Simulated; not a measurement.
System: C3H6O, charge 0, singlet. C3H6O (SMILES C(=O)(C)C).
B3LYP-D3(BJ)/def2-TZVP minimum from the program:
```
C
O 1 1.2088
C 1 1.5128 2 121.80
H 3 1.0873 1 110.09 2 0.36
H 3 1.0930 4 109.79 1 -121.49
H 3 1.0930 4 109.75 5 -117.13
C 1 1.5128 2 121.80 3 180.00
H 7 1.0873 1 110.09 2 0.36
H 7 1.0930 8 109.79 1 -121.49
H 7 1.0930 8 109.75 9 -117.13
```

Property: atomisation energy (electronic, to ground-state atoms), in kcal/mol. UHF or UKS for unpaired electrons; spin-orbit terms are left out. CBS(X,Y): correlation extrapolated as X^-3, Hartree-Fock from the larger set. A bracket is a step between two methods taken in the basis named. Functionals run without relativity, which enters their misses. 'core' is core correlation in cc-pwCVTZ, 'X2C' scalar relativity in cc-pVTZ-DK, both at CCSD(T). For partners of very few electrons the exact lower level stands in for a higher one.

CCSD(T)/CBS(cc-pVTZ,cc-pVQZ) + [CCSDT(Q) - CCSD(T)]/cc-pVDZ + core + X2C gives 980.4 kcal/mol.

### Question
How far off this value is PBE/def2-TZVPD, in which direction, and which of these levels come nearer: r2SCAN/def2-TZVPD, B3LYP/def2-TZVPD, PBE0/def2-TZVPD, CCSD(T)/CBS(cc-pVTZ,cc-pVQZ) + core + X2C?

### Answer
PBE gives 999.1 kcal/mol, 18.7 kcal/mol above it. Differences of the others: r2SCAN/def2-TZVPD -0.6; B3LYP/def2-TZVPD -7.2; PBE0/def2-TZVPD -0.1; CCSD(T)/CBS(cc-pVTZ,cc-pVQZ) + core + X2C -0.7 kcal/mol. Nearer than PBE: r2SCAN/def2-TZVPD, B3LYP/def2-TZVPD, PBE0/def2-TZVPD, CCSD(T)/CBS(cc-pVTZ,cc-pVQZ) + core + X2C.
